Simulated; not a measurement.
Reaction: H2S2 (SMILES SS) → 2 HS (SMILES [SH], doublet) (the S-S bond breaks)
Each species at its own B3LYP-D3(BJ)/def2-TZVP minimum.

Wanted: bond dissociation energy (enthalpy at 298 K, B3LYP-D3(BJ) rigid-rotor harmonic-oscillator terms), in kcal/mol. UHF or UKS for unpaired electrons; spin-orbit terms are left out. CBS(X,Y): correlation extrapolated as X^-3, Hartree-Fock from the larger set (Q,5: extrapolated as (X+1)exp(-9√X)). A bracket is a step between two methods taken in the basis named. Functionals run without relativity, which enters their misses. 'core' is core correlation in cc-pwCVTZ (1s frozen past Ne), 'X2C' scalar relativity in cc-pVTZ-DK, both at CCSD(T).

CCSD(T)/CBS(cc-pV(Q+d)Z,cc-pV(5+d)Z) + [CCSDT(Q) - CCSD(T)]/cc-pV(T+d)Z + [CCSDTQ - CCSDT(Q)]/cc-pV(D+d)Z + core + X2C gives 65.4 kcal/mol.

Problem. How far off this value is PBE/def2-TZVPD, in which direction, and which of these levels come nearer: r2SCAN/def2-TZVPD, B3LYP/def2-TZVPD, PBE0/def2-TZVPD, CCSD(T)/CBS(cc-pV(Q+d)Z,cc-pV(5+d)Z) + core + X2C?

Solution. PBE gives 67.8 kcal/mol, 2.4 kcal/mol above it. Differences of the others: r2SCAN/def2-TZVPD -2.1; B3LYP/def2-TZVPD -6.0; PBE0/def2-TZVPD -1.0; CCSD(T)/CBS(cc-pV(Q+d)Z,cc-pV(5+d)Z) + core + X2C -0.1 kcal/mol. Nearer than PBE: r2SCAN/def2-TZVPD, PBE0/def2-TZVPD, CCSD(T)/CBS(cc-pV(Q+d)Z,cc-pV(5+d)Z) + core + X2C.
